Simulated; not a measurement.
# C2H3F3S (methyl(trifluoromethyl) sulfide): r2SCAN/cc-pVDZ

Aim: the energy change on altering one bond length of C2H3F3S (methyl(trifluoromethyl) sulfide) at r2SCAN/cc-pVDZ, from 2 runs. 

Program for the calculation: unnamed code.

54 further runs of the same task are left out: 54 set aside as unsound or not needed. Runs told in other sessions of the task aren't counted.

## (1) The system as given

C2H3F3S has 9 atoms, charge 0, and is taken as a singlet. SMILES: `CSC(F)(F)F`. The shape is that of a PBE0-D4/def2-TZVP optimisation.

Bond lengths: C1–S2 1.799 Å, S2–C3 1.797 Å, C3–F4 1.338 Å, C3–F5 1.331 Å, C3–F6 1.338 Å, C1–H7 1.090 Å, C1–H8 1.089 Å, C1–H9 1.089 Å. Some angles: C1–S2–C3 98.4°, S2–C3–F4 112.9°, S2–C3–F5 108.3°, S2–C3–F6 112.9°, F4–C3–F5 108.0°, F4–C3–F6 106.4°, F5–C3–F6 108.0°, S2–C1–H7 105.7°, S2–C1–H8 111.0°, S2–C1–H9 111.0°.

## (2) The energy at r2SCAN/cc-pVDZ

The input, in.yaml:

```yaml
crystal:
  periodic: [false, false, false]
  atoms:
    - symbol: C
      position_ang: [-0.264600, -1.100100, 0.810100]
    - symbol: S
      position_ang: [1.180700, -0.334500, 0.060100]
    - symbol: C
      position_ang: [0.352400, 1.022800, -0.776800]
    - symbol: F
      position_ang: [-0.550100, 0.609400, -1.673600]
    - symbol: F
      position_ang: [1.270600, 1.742000, -1.418200]
    - symbol: F
      position_ang: [-0.296500, 1.835600, 0.064500]
    - symbol: H
      position_ang: [0.112500, -1.958300, 1.366300]
    - symbol: H
      position_ang: [-0.961900, -1.447400, 0.049200]
    - symbol: H
      position_ang: [-0.754400, -0.415800, 1.501300]
basis:
  gaussian: {orbitals: cc-pVDZ}
hamiltonian: {xc: r2scan}
accuracy: high
output: {orbitals: {seedname: orbitals}}
```

Launch:

```
dft run in.yaml --threads 1 --pin off --max-ram 2610MiB --events-out events.jsonl --progress --plain --runs-dir runs
```

Output:

```text
Warning: RAYON_NUM_THREADS=1 ignored (pool sized by the plan → 1); use --threads N
Functional definition: r2SCAN
  name "r2SCAN"
  parameter k0 = 0.174
  parameter k1 = 0.065
  parameter a1 = 4.9479
  exchange = r2scan_x(k0 = k0, k1 = k1, a1 = a1)
  correlation = r2scan_c
2387 factors; integrals over basis functions are off by at most 3.8e-9 eV
mean field evaluation 1: about -21099.1696 eV, gradient 5.1e1 eV
mean field evaluation 2: about -21093.0779 eV, gradient 7.3e1 eV
mean field evaluation 4: about -21104.2080 eV, gradient 2.8e0 eV
mean field evaluation 8: about -21104.2234 eV, gradient 1.3e-1 eV
mean field evaluation 16: about -21104.2235 eV, gradient 5.8e-5 eV
mean field -21104.22348899 eV, -775.5659082638 hartree, gradient 6.8e-8 eV, S^2 0.000000; 0 other end points of the search recorded, 0 dependent functions left out
reference -21104.22348950 eV, -775.5659082826 hartree; 29, 29 occupied and 74, 74 virtual orbitals, 2387 factors
Total energy: -21104.22348950 eV, -775.5659082826 hartree
```

Run time: 23 s. Hardware: 1 thread of Arm Neoverse V2, shared host; peak memory 0.36 GiB.

## (3) The distorted shape at the same level

The input, input.yaml:

```yaml
crystal:
  periodic: [false, false, false]
  atoms:
    - {symbol: C, position_ang: [0.059858, -1.506510, 0.389440]}
    - {symbol: S, position_ang: [1.505158, -0.740910, -0.360560]}
    - {symbol: C, position_ang: [0.676858, 0.616390, -1.197460]}
    - {symbol: F, position_ang: [-0.225642, 0.202990, -2.094260]}
    - {symbol: F, position_ang: [1.595058, 1.335590, -1.838860]}
    - {symbol: F, position_ang: [-0.296500, 1.835600, 0.064500]}
    - {symbol: H, position_ang: [0.436958, -2.364710, 0.945640]}
    - {symbol: H, position_ang: [-0.637442, -1.853810, -0.371460]}
    - {symbol: H, position_ang: [-0.429942, -0.822210, 1.080640]}
basis:
  gaussian:
    orbitals: cc-pVDZ
hamiltonian:
  xc: {name: r2SCAN}
accuracy: high
output: {orbitals: {seedname: orbitals}}
```

Launch:

```
dft run input.yaml --threads 1 --pin off --max-ram 2610MiB --events-out events.jsonl --progress --plain --runs-dir runs
```

Output:

```text
Warning: RAYON_NUM_THREADS=1 ignored (pool sized by the plan → 1); use --threads N
[... 7 set-up lines as earlier in the session ...]
2358 factors; integrals over basis functions are off by at most 4.1e-9 eV
mean field evaluation 1: about -21094.1193 eV, gradient 6.0e1 eV
mean field evaluation 2: about -20905.4405 eV, gradient 2.6e2 eV
mean field evaluation 4: about -21098.7108 eV, gradient 3.9e1 eV
mean field evaluation 8: about -21101.7876 eV, gradient 8.3e-1 eV
mean field evaluation 16: about -21101.7885 eV, gradient 7.2e-4 eV
mean field -21101.78851270 eV, -775.4764245357 hartree, gradient 8.5e-8 eV, S^2 0.000000; 0 other end points of the search recorded, 0 dependent functions left out
reference -21101.78851321 eV, -775.4764245544 hartree; 29, 29 occupied and 74, 74 virtual orbitals, 2358 factors
Total energy: -21101.78851321 eV, -775.4764245544 hartree
```

Run time: 21 s. Hardware: 1 thread of Arm Neoverse V2, shared host; peak memory 0.36 GiB.

## (4) Summary of results

Level: r2SCAN/cc-pVDZ.

| quantity | value |
| --- | --- |
| first shape: total energy | -775.56591 Eh |
| first shape: HOMO energy | -6.33 eV |
| first shape: LUMO energy | -0.23 eV |
| first shape: HOMO–LUMO gap | 6.10 eV |
| distorted shape: total energy | -775.47642 Eh |
| distorted shape: HOMO energy | -6.99 eV |
| distorted shape: LUMO energy | -3.63 eV |
| distorted shape: HOMO–LUMO gap | 3.36 eV |
| energy change with the C3–F6 bond stretched from 1.338 to 2.007 Å | 2.435 eV |

**Reading.** One bond (distorted shape) is far stretched, which a spin-restricted single reference describes badly; a broken-symmetry solution may lie lower. With the C3–F6 bond stretched from 1.338 to 2.007 Å the energy rises by 2.43 eV (56 kcal/mol). The first shape isn't relaxed at this level, so the change isn't measured from a minimum. A restricted reference can't describe the breaking bond well at this length.
